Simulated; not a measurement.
Reactions of C$_{5}$H$_{11}$N, SMILES `NC1CCCC1`.

Program: an electronic-structure code. Geometries: PBE0-D4/def2-TZVP. ΔE: electronic, gas phase. CCSD(T)/CBS adds triple-zeta CCSD(T) − MP2 to the extrapolated MP2 energy (def2 sets, frozen cores). This one scheme is used for every species, atoms too. DFT in def2-TZVPP. B3LYP here is the variant with VWN-RPA as its local correlation; programs differ in this. Open shells (•) are unrestricted, without spin–orbit coupling. Spin–orbit coupling would lower the free atoms: a little for C. Each species was taken in one conformer, which may not be the lowest.

```tsv
reaction	HF/CBS(def2) (kJ/mol)	B3LYP-D4 (kJ/mol)	CCSD(T)/CBS(def2) (kJ/mol)
`NC1CCCC1` + H₂S → `SC1CCCC1` + NH₃	-13	-23	-25
`NC1CCCC1` + H₂ → `C1CCCC1` + NH₃	-101	-85	-85
`NC1CCCC1` → `C1CCNCC1`	4	3	8
`NC1CCCC1` → 5 C• + 11 H• + N•	5050	6835	6826
```

Largest T1 diagnostic: 0.009, for `SC1CCCC1`.

Wall-clock times of runs on species here: CCSD(T)/def2-TZVPP single point (7 runs), 0.1 s to 12 min each. They ran on 2 to 4 threads of AMD EPYC 7R13 or Arm Neoverse V1 (where recorded), plus one NVIDIA H100 GPU for 3 of the runs. Some shared hosts and GPUs; development build.
